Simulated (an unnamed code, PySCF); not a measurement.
Atomisation energy: 6 cases among fluorocarbons and fluorinated organics, in kcal/mol, species as SMILES. Terms: non-relativistic; no spin-orbit coupling; valence correlation only; atomisation electronic, to ground-state atoms; open shells spin-unrestricted; dispersion terms only where a functional's name holds one. CBS(X,Y): correlation extrapolated as X^-3; Hartree-Fock from the larger set. The bracket is a focal-point correction in the basis named. First-principles rows: single points at B3LYP-D3(BJ) geometries (unnamed code).

Coupled cluster (unnamed code) is a level with limits of its own, used here on species with T1 under 0.025 (0.045 for open shells) and stable references: (a) RI-MP2/CBS(aug-cc-pVTZ,aug-cc-pVQZ)+[CCSD(T)-MP2]/aug-cc-pVTZ; (b) RI-MP2/CBS(cc-pVTZ,cc-pVQZ)+[CCSD(T)-MP2]/cc-pVTZ; (c) CCSD(T)/CBS(cc-pVTZ,cc-pVQZ).

| species | atoms | coupled cluster | difference of HF/STO-3G (unnamed code) | difference of PBE/STO-3G (unnamed code) | difference of B3LYP/cc-pVDZ (unnamed code) | difference of MP2/STO-3G (unnamed code) | difference of M06-2X/def2-TZVPD (PySCF) | difference of wB97M-V/def2-TZVPD (unnamed code) |
|---|---|---|---|---|---|---|---|---|
| FCF [difluoromethane] | 5 | 437.1 (c) | -110.2 | 56.3 | -9.4 | -65.5 | 0.9 | 0.1 |
| FC(F)F | 5 | 458.7 (c) | -163.0 | 40.4 | -9.2 | -109.4 | 2.0 | 0.4 |
| FC(F)(F)F [tetrafluoromethane] | 5 | 478.8 (a) | -209.9 | 28.9 | -9.5 | -147.1 | 2.3 | -0.1 |
| FC(=C)F | 6 | 585.4 (a) | -148.7 | 94.8 | -8.8 | -68.8 | 2.4 | 2.0 |
| FC(F)=C(F)F | 6 | 587.4 (b) | -237.3 | 80.8 | -7.3 | -140.5 | 6.9 | 4.7 |
| C=CF [fluoroethene] | 6 | 572.8 (a) | -102.7 | 102.7 | -9.8 | -31.2 | 0.2 | 0.9 |

```json
[
 {"level": "HF/STO-3G (unnamed code)", "cases": "6", "mean signed difference": "-161.97", "mean absolute difference": "161.97", "median absolute difference": "155.85", "largest absolute difference": "237.3"},
 {"level": "PBE/STO-3G (unnamed code)", "cases": "6", "mean signed difference": "67.32", "mean absolute difference": "67.32", "median absolute difference": "68.55", "largest absolute difference": "102.7"},
 {"level": "B3LYP/cc-pVDZ (unnamed code)", "cases": "6", "mean signed difference": "-9.00", "mean absolute difference": "9.00", "median absolute difference": "9.30", "largest absolute difference": "9.8"},
 {"level": "MP2/STO-3G (unnamed code)", "cases": "6", "mean signed difference": "-93.75", "mean absolute difference": "93.75", "median absolute difference": "89.10", "largest absolute difference": "147.1"},
 {"level": "M06-2X/def2-TZVPD (PySCF)", "cases": "6", "mean signed difference": "2.45", "mean absolute difference": "2.45", "median absolute difference": "2.15", "largest absolute difference": "6.9"},
 {"level": "wB97M-V/def2-TZVPD (unnamed code)", "cases": "6", "mean signed difference": "1.33", "mean absolute difference": "1.37", "median absolute difference": "0.65", "largest absolute difference": "4.7"}
]
```

HF/STO-3G lies above in 0 of 6 cases and within 2 kcal/mol in 0; mean signed difference -161.97 kcal/mol, mean absolute 161.97 kcal/mol (161.03 over the 3 cases of up to 5 atoms, 162.90 over the larger). These figures hold for the species listed.

How the rows were picked: cases drawn at random among the computed members of the class with clean coupled-cluster diagnostics. The batch they came from held 6 cases of this property in the class: 0 with a tabulated value, 6 with clean coupled cluster alone, 0 with neither, which enter no statistics. The levels are drawn from those run on every case listed, the commonest habits more often. No case is left out for the size of its miss. Left out are saddle points of the reference geometry, anions that the best level run finds unbound, excited spin states, species near biochemistry, 298 K rows of species without real B3LYP wavenumbers, cases with under five habitual levels, runs that failed or that the program found above a lower state of the same kind, table entries that another table contradicts, and a share of species set aside by lot.
